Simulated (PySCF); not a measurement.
PySCF input (CCSD(T)/cc-pVDZ):

```python
from pyscf import gto, scf, mp, cc as ccmod

mol = gto.M(
    atom='''
    Al   -0.00000000    0.00000000    0.00000000
    F    -0.00033933    1.63398176    0.02535082
    F     1.41503821   -0.81619414   -0.04509083
    F    -1.41469888   -0.81778762    0.01974001
    ''',
    basis='cc-pvdz',
    charge=0,
    spin=0,
    verbose=4,
)

mf = scf.RHF(mol)
mf.conv_tol = 1e-10
mf.max_cycle = 100
mf.kernel()
mp2 = mp.MP2(mf, frozen=8).run()
cc = ccmod.CCSD(mf, frozen=8)
cc.max_cycle = 100
cc.kernel()
et = cc.ccsd_t()
print(f'E(CCSD(T)) = {cc.e_tot + et:.9f}')
```

End of the output:

```
Extra cycle  E= -540.455146454124  delta_E= -2.27e-12  |g|= 1.96e-07  |ddm|= 4.25e-07
converged SCF energy = -540.455146454124

******** <class 'pyscf.mp.mp2.RMP2'> ********
nocc = 12, nmo = 52
frozen orbitals 8
E(RMP2) = -541.077343087871  E_corr = -0.622196633746573
E(SCS-RMP2) = -541.052969017668  E_corr = -0.597822563543067
E_corr(same-spin) = -0.171707765714793
E_corr(oppo-spin) = -0.45048886803178

******** <class 'pyscf.cc.ccsd.CCSD'> ********
CC2 = 0
CCSD nocc = 12, nmo = 52
frozen orbitals 8
max_cycle = 100
direct = 0
conv_tol = 1e-07
conv_tol_normt = 1e-05
diis_space = 6
diis_start_cycle = 0
diis_start_energy_diff = 1e+09
Init t2, MP2 energy = -541.07734309369  E_corr(MP2) -0.622196639565638
Init E_corr(CCSD) = -0.622196639565652
cycle = 1  E_corr(CCSD) = -0.610051617417155  dE = 0.0121450221  norm(t1,t2) = 0.0640176
cycle = 2  E_corr(CCSD) = -0.623418324120146  dE = -0.0133667067  norm(t1,t2) = 0.018958
cycle = 3  E_corr(CCSD) = -0.623007955383711  dE = 0.000410368736  norm(t1,t2) = 0.0117247
cycle = 4  E_corr(CCSD) = -0.624782783372265  dE = -0.00177482799  norm(t1,t2) = 0.00421337
cycle = 5  E_corr(CCSD) = -0.624788771034422  dE = -5.98766216e-06  norm(t1,t2) = 0.00067662
cycle = 6  E_corr(CCSD) = -0.624715119286815  dE = 7.36517476e-05  norm(t1,t2) = 0.000251468
cycle = 7  E_corr(CCSD) = -0.624709355408412  dE = 5.7638784e-06  norm(t1,t2) = 4.87978e-05
cycle = 8  E_corr(CCSD) = -0.624710590447621  dE = -1.23503921e-06  norm(t1,t2) = 1.75021e-05
cycle = 9  E_corr(CCSD) = -0.624711835008257  dE = -1.24456064e-06  norm(t1,t2) = 5.86214e-06
cycle = 10  E_corr(CCSD) = -0.624711755829219  dE = 7.91790379e-08  norm(t1,t2) = 1.46876e-06
CCSD converged
E(CCSD) = -541.0798582099537  E_corr = -0.6247117558292195
CCSD(T) correction = -0.00885953102174873
E(CCSD(T)) = -541.088717741
```
